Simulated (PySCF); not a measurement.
# From one method to the next for Li2, part 2 of 2

PySCF 2.14.0; each run moves one setting of the base script, with the edits that it forces. Earlier steps stand in the parts before.

### 5 EOM-EA

Run 3 changes step after the SCF: ccsd → eomea; number of roots: none → 3.

input.py reads:

```python
from pyscf import gto, scf, cc

mol = gto.M(
    atom='Li 0 0 0; Li 0 0 2.57',
    basis='6-311++g**',
    charge=0,
    spin=0,
    verbose=4,
)
mf = scf.RHF(mol)
mf.kernel()
mycc = cc.CCSD(mf)
mycc.kernel()
e = mycc.eaccsd(nroots=3)[0]
print('roots (eV) =', (e*27.211386).round(3))
mf.dip_moment()
print('orbital energies (hartree):', mf.mo_energy[..., max(0, mol.nelec[1]-3):mol.nelec[0]+3].round(4))
```

Started as:

```sh
> OMP_NUM_THREADS=1 python input.py
```

The program printed, cut to the lines that bear on the results:

```text
[lines on the frontier levels of each cycle are left out]
[... 36 set-up lines left out, the same as in an earlier log ...]
init E= -14.8102375492558
cycle= 1 E= -14.8673032472014  delta_E= -0.0571  |g|= 0.0357  |ddm|=  0.7
cycle= 2 E= -14.8686209170188  delta_E= -0.00132  |g|= 0.0138  |ddm|= 0.0628
cycle= 3 E= -14.8689167148972  delta_E= -0.000296  |g|= 0.00161  |ddm|= 0.0462
cycle= 4 E= -14.8689241208618  delta_E= -7.41e-06  |g|= 0.000355  |ddm|= 0.0117
cycle= 5 E= -14.8689245314057  delta_E= -4.11e-07  |g|= 3.11e-05  |ddm|= 0.00353
cycle= 6 E= -14.8689245342242  delta_E= -2.82e-09  |g|= 3.32e-06  |ddm|= 0.000335
cycle= 7 E= -14.8689245342476  delta_E= -2.34e-11  |g|= 4.33e-07  |ddm|= 4.87e-05
Extra cycle  E= -14.868924534248  delta_E= -4.09e-13  |g|= 1.54e-07  |ddm|= 3.63e-06
converged SCF energy = -14.868924534248

******** <class 'pyscf.cc.ccsd.CCSD'> ********
CC2 = 0
CCSD nocc = 3, nmo = 44
max_cycle = 50
direct = 0
conv_tol = 1e-07
conv_tol_normt = 1e-05
diis_space = 6
diis_start_cycle = 0
diis_start_energy_diff = 1e+09
Init t2, MP2 energy = -14.9143937129108  E_corr(MP2) -0.0454691786627907
Init E_corr(CCSD) = -0.045469178662837
cycle = 1  E_corr(CCSD) = -0.0548864179013634  dE = -0.00941723924  norm(t1,t2) = 0.0583484
cycle = 2  E_corr(CCSD) = -0.0581743159880243  dE = -0.00328789809  norm(t1,t2) = 0.0311812
cycle = 3  E_corr(CCSD) = -0.0613570170754559  dE = -0.00318270109  norm(t1,t2) = 0.0178516
cycle = 4  E_corr(CCSD) = -0.0612628956185088  dE = 9.41214569e-05  norm(t1,t2) = 0.00320608
cycle = 5  E_corr(CCSD) = -0.0613332949303048  dE = -7.03993118e-05  norm(t1,t2) = 0.00092877
cycle = 6  E_corr(CCSD) = -0.0613361086113011  dE = -2.813681e-06  norm(t1,t2) = 0.000373681
cycle = 7  E_corr(CCSD) = -0.0613225260670902  dE = 1.35825442e-05  norm(t1,t2) = 0.000157441
cycle = 8  E_corr(CCSD) = -0.061327856792272  dE = -5.33072518e-06  norm(t1,t2) = 5.53514e-05
cycle = 9  E_corr(CCSD) = -0.0613282715987123  dE = -4.1480644e-07  norm(t1,t2) = 1.69568e-05
cycle = 10  E_corr(CCSD) = -0.0613283477919098  dE = -7.61931975e-08  norm(t1,t2) = 6.70452e-06
CCSD converged
E(CCSD) = -14.9302528820399  E_corr = -0.06132834779190981

******** <class 'pyscf.cc.eom_rccsd.EOMEA'> ********
max_space = 20
max_cycle = 50
conv_tol = 1e-07
partition = None
EOM-CCSD root 0 E = -0.009213784510809404  qpwt = 0.953806  conv = True
EOM-CCSD root 1 E = 0.007638190024500478  qpwt = 0.958149  conv = True
EOM-CCSD root 2 E = 0.008401914957967061  qpwt = 0.967285  conv = True
roots (eV) = [-0.251  0.208  0.229]
Dipole moment(X, Y, Z, Debye):  0.00000, -0.00000,  0.00000
orbital energies (hartree): [-2.4511 -2.4506 -0.1839  0.0036  0.0121  0.0138]
```

Run time: 1.1 s. Hardware: 1 thread of Intel Xeon 6975P-C, shared host.

Outcome: E(SCF) = -14.868925 Eh (no change), 7 cycles, E(CCSD) − E(SCF) = -0.06133 Eh, μ = 0.00 D, attachment roots -0.251, 0.208, 0.229 eV.

Positive EA roots mean that the added electron is unbound.

### 6 All runs together

The summary covers parts 1 to 2.

```tsv
run	E(SCF) (hartree)	from base (eV)	cycles	gap (eV)	after the SCF
base	-14.868925	0	7	5.10	CCSD correlation -1.669 eV
SCF alone	-14.868925	0.0000	7	5.10	n/a
CASSCF	-14.868925	0.0000	7	5.10	CASSCF correlation -0.638 eV
EOM-EA	-14.868925	0.0000	7	5.10	CCSD correlation -1.669 eV, first root -0.25 eV
```

Wall time on 1 thread of Intel Xeon 6975P-C, shared host, start-up included: base 0.71 s; SCF alone 0.45 s; CASSCF 1.6 s; EOM-EA 1.1 s.

